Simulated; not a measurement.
in.yaml

```yaml
crystal:
  periodic: [false, false, false]
  atoms:
    - {symbol: B, position_ang: [0.000000, 0.000000, 0.520288]}
    - {symbol: C, position_ang: [0.000000, 0.000000, -2.217712]}
    - {symbol: H, position_ang: [0.000000, 0.000000, 1.697424]}
basis:
  gaussian: {orbitals: 6-31G}
correlation: {method: fci, electrons: outside_noble_gas}
```

```sh
$ dft run in.yaml --threads 1 --pin off --events-out ev --progress --plain --max-ram 2393MiB
```

Output:

```
441 factors; integrals over basis functions are off by at most 1.1e-7 eV
mean field evaluation 1: about -1704.6997 eV, gradient 1.3e1 eV
mean field evaluation 2: about -1704.6985 eV, gradient 1.3e1 eV
mean field evaluation 4: about -1706.2778 eV, gradient 2.8e0 eV
mean field evaluation 8: about -1706.4139 eV, gradient 3.4e-3 eV
mean field evaluation 16: about -1706.4139 eV, gradient 2.8e-2 eV
mean field evaluation 32: about -1704.9437 eV, gradient 1.0e0 eV
mean field -1706.41389624 eV, -62.7095540381 hartree, gradient 8.9e-6 eV, S^2 0.000000; 8 other end points of the search recorded, 0 dependent functions left out; unrestricted orbitals would lower it
mean field evaluation 64: about -1707.7415 eV, gradient 1.8e0 eV
determinant -1706.41389624 eV, -62.7095540381 hartree, with singles and doubles -1709.79689620 eV, -62.8338769935 hartree
determinant -1704.79727829 eV, -62.6501444242 hartree, with singles and doubles -1708.32401831 eV, -62.7797497293 hartree
unrestricted determinant -1708.06028861 eV, -62.7700578415 hartree, S^2 1.3611
2 core orbitals not correlated: weight in the atoms' cores, before any rotation towards them, 1.000 or more for the frozen orbitals, at most 0.000 for the correlated occupied ones
reference -1706.41389624 eV, -62.7095540381 hartree; 4, 4 occupied and 14, 14 virtual orbitals, 441 factors
state -1710.87297306 eV, -62.8734220885 hartree
Total energy: -1710.87297306 eV, -62.8734220885 hartree
```

Natural occupations: 1.9641 1.9443 1.6216 0.7274 0.7274 0.3644 0.2980 0.2980 0.0195 0.0088 0.0054 0.0051 0.0045 0.0045 0.0021 0.0021 0.0020 0.0008.

Ran on 1 thread of Arm Neoverse V1, shared host: 35 s wall, 0.31 GiB peak host memory.
